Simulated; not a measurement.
in.yaml

```yaml
crystal:
  periodic: [false, false, false]
  atoms:
    - {symbol: Cl, position_ang: [0.000000, 0.000000, 0.000000]}
    - {symbol: H, position_ang: [0.000000, 0.000000, 1.195000]}
basis:
  gaussian: {orbitals: cc-pVDZ}
total_charge: 1
magnetization: {spin_polarized: false, initial_magnetization: 1}
correlation: {method: fci, electrons: outside_noble_gas}
```

```sh
$ dft run in.yaml --threads 1 --pin off --events-out ev --progress --plain --max-ram 2393MiB
```

Roughly how long does this take on 1 thread of Arm Neoverse V1, shared host, and how much host memory?

4.1 s wall and 0.14 GiB.

```
401 factors; integrals over basis functions are off by at most 2.1e-7 eV
mean field evaluation 1: about -12507.4461 eV, gradient 9.6e0 eV
mean field evaluation 2: about -12507.4471 eV, gradient 9.6e0 eV
mean field evaluation 4: about -12507.7363 eV, gradient 6.5e-1 eV
mean field evaluation 8: about -12507.7383 eV, gradient 1.1e-6 eV
mean field evaluation 16: about -12507.7383 eV, gradient 5.7e-5 eV
mean field -12507.73834140 eV, -459.6509059967 hartree, gradient 4.7e-7 eV, S^2 0.750000; 2 other end points of the search recorded, 0 dependent functions left out
5 core orbitals not correlated: weight in the atoms' cores, before any rotation towards them, 1.000 or more for the frozen orbitals, at most 0.000 for the correlated occupied ones
reference -12507.73834140 eV, -459.6509059967 hartree; 4, 3 occupied and 14, 15 virtual orbitals, 401 factors
state -12511.63370657 eV, -459.7940580264 hartree
Total energy: -12511.63370657 eV, -459.7940580264 hartree
```

Natural occupations: 1.9754 1.9626 1.9575 0.9948 0.0289 0.0148 0.0132 0.0131 0.0118 0.0079 0.0077 0.0047 0.0037 0.0016 0.0010 0.0009 0.0005 0.0001.
